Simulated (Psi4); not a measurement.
# C2H2 (acetylene) at PBE/def2-SVP (sweep point 1)

What is the vertical singlet–triplet gap of C2H2 (acetylene) at PBE/def2-SVP (sweep point 1)? 

The calculation is run with Psi4 1.11.

## 1. Starting point

C2H2 has 4 atoms, charge 0, and is taken as a singlet. SMILES: `C#C`. Geometry: relaxed at PBE0-D4/def2-TZVP.

Bond lengths: C1–C2 1.197 Å, C1–H3 1.065 Å, C2–H4 1.065 Å. Angles: C1–C2–H4 180.0°, C2–C1–H3 180.0°.

## 2. A single-point energy at PBE/def2-SVP (sweep point 1)

Contents of job.py:

```python
import psi4

psi4.set_memory(1600000000)
psi4.set_num_threads(1)
psi4.set_output_file('psi4.out', False)

geom = psi4.geometry("""
0 1
C      0.155500    -0.542100     0.200400
C     -0.155500     0.542100    -0.200400
H      0.432200    -1.506500     0.556900
H     -0.432200     1.506500    -0.556900
symmetry c1
""")

psi4.set_options({
    'basis': 'def2-SVP',
    'puream': True,
    'scf_type': 'pk',
    'dft_radial_points': 99,
    'dft_spherical_points': 590,
})

e_tot, wfn = psi4.energy('PBE', molecule=geom, return_wfn=True)
print('E =', round(e_tot, 9))
```

Launch:

```bash
python job.py
```

psi4.out:

```text
[...]
  Running in c1 symmetry.
[...]
  Nuclear repulsion =   24.845404811350292
[...]
  Multiplicity = 1
[...]
  Nalpha       = 7
  Nbeta        = 7
[...]
    Number of basis functions: 38
[...]
   @RKS iter   1:   -76.94497728801799   -2.48770e-01   1.53367e-02 DIIS/ADIIS
[...]
   @RKS iter   7:   -77.16114968038980   -8.10402e-10   3.07441e-08 DIIS
[...]
    Orbital Energies [Eh]
    ---------------------
    Doubly Occupied:
       1A     -9.902496     2A     -9.900293     3A     -0.668560
       4A     -0.506516     5A     -0.441517     6A     -0.257613
       7A     -0.257613
[...]
  @RKS Final Energy:   -77.16114968038980
   => Energetics <=
    Nuclear Repulsion Energy =             24.8454048113502921
    One-Electron Energy =                -151.9937628917622305
    Two-Electron Energy =                  61.3670308547409462
    DFT Exchange-Correlation Energy =     -11.3798224547188127
    Empirical Dispersion Energy =           0.0000000000000000
    VV10 Nonlocal Energy =                  0.0000000000000000
    Total Energy =                        -77.1611496803897978
[...]
 Multipole Moments:
 ------------------------------------------------------------------------------------
     Multipole            Electronic (a.u.)      Nuclear  (a.u.)        Total (a.u.)
 ------------------------------------------------------------------------------------
 L = 1.  Multiply by 2.5417464519 to convert [e a0] to [Debye]
 Dipole X            :         -0.0000000            0.0000000           -0.0000000
 Dipole Y            :          0.0000000            0.0000000            0.0000000
 Dipole Z            :          0.0000000            0.0000000            0.0000000
 Magnitude           :                                                    0.0000000
[...]
```

Standard output:

```text
E = -77.16114968
```

Run time: 4.2 s. Hardware: 1 thread of Intel Xeon Platinum 8488C (Sapphire Rapids), shared host; peak memory 0.45 GiB.

## 3. The triplet, same level

Contents of calc.py:

```python
import psi4

psi4.set_memory('1600 MB')
psi4.set_num_threads(1)
psi4.set_output_file('run.log', False)

mol = psi4.geometry("""
0 3
C      0.155500    -0.542100     0.200400
C     -0.155500     0.542100    -0.200400
H      0.432200    -1.506500     0.556900
H     -0.432200     1.506500    -0.556900
symmetry c1
""")

options = {'basis': 'def2-SVP', 'reference': 'uks', 'puream': True, 'scf_type': 'pk', 'dft_radial_points': 99, 'dft_spherical_points': 590, 'maxiter': 150}
psi4.set_options(options)

e_tot, wfn = psi4.energy("pbe", molecule=mol, return_wfn=True)
print(f'pbe energy: {e_tot:.10f} Eh')
```

Launch:

```bash
python calc.py
```

run.log:

```text
[...]
  Running in c1 symmetry.
[...]
  Nuclear repulsion =   24.845404811350292
[...]
  Multiplicity = 3
[...]
  Nalpha       = 8
  Nbeta        = 6
[...]
    Number of basis functions: 38
[...]
   @UKS iter   1:   -76.75919556923873   -6.29883e-02   1.39829e-02 ADIIS/DIIS
[...]
   @UKS iter   7:   -76.94437285490031   -1.28307e-08   5.13314e-07 DIIS
[...]
   @S^2 Observed:                2.005116002E+00
[...]
    Orbital Energies [Eh]
    ---------------------
    Alpha Occupied:
       1A     -9.920225     2A     -9.918045     3A     -0.721703
       4A     -0.514869     5A     -0.452450     6A     -0.326227
       7A     -0.287382     8A     -0.049712
    Alpha Virtual:
       9A     -0.012565    10A      0.057400    11A      0.087503
      12A      0.225436    13A      0.235199    14A      0.394085
      15A      0.418702    16A      0.504869    17A      0.536222
      18A      0.562700    19A      0.600173    20A      0.843501
      21A      0.872597    22A      1.107953    23A      1.127097
      24A      1.208953    25A      1.409882    26A      1.413087
[...]
  @UKS Final Energy:   -76.94437285490031
   => Energetics <=
    Nuclear Repulsion Energy =             24.8454048113502921
    One-Electron Energy =                -151.5306737628115457
    Two-Electron Energy =                  61.1678454746556568
    DFT Exchange-Correlation Energy =     -11.4269493780947133
    Empirical Dispersion Energy =           0.0000000000000000
    VV10 Nonlocal Energy =                  0.0000000000000000
    Total Energy =                        -76.9443728549003083
[...]
 Multipole Moments:
 ------------------------------------------------------------------------------------
     Multipole            Electronic (a.u.)      Nuclear  (a.u.)        Total (a.u.)
 ------------------------------------------------------------------------------------
 L = 1.  Multiply by 2.5417464519 to convert [e a0] to [Debye]
 Dipole X            :         -0.0000000            0.0000000           -0.0000000
 Dipole Y            :          0.0000000            0.0000000            0.0000000
 Dipole Z            :         -0.0000000            0.0000000           -0.0000000
 Magnitude           :                                                    0.0000000
[...]
```

On the terminal:

```text
pbe energy: -76.9443728549 Eh
```

Wall time 5.1 s (1 thread of Intel Xeon Platinum 8488C (Sapphire Rapids), shared host); peak memory 0.45 GiB.

## 4. What came out

Level: PBE/def2-SVP (sweep point 1).

| quantity | value |
| --- | --- |
| singlet: total energy | -77.16115 Eh |
| singlet: dipole moment | 0.00 D |
| singlet: HOMO energy | -7.01 eV |
| singlet: LUMO energy | 0.17 eV |
| singlet: HOMO–LUMO gap | 7.18 eV |
| triplet: total energy | -76.94437 Eh |
| triplet: dipole moment | 0.00 D |
| triplet: HOMO energy (highest over α and β) | -1.35 eV |
| triplet: ⟨S²⟩ | 2.005 |
| vertical energy of the triplet above the singlet | 5.899 eV |

What this shows: At this shape the triplet lies 5.90 eV (136 kcal/mol) above the singlet.
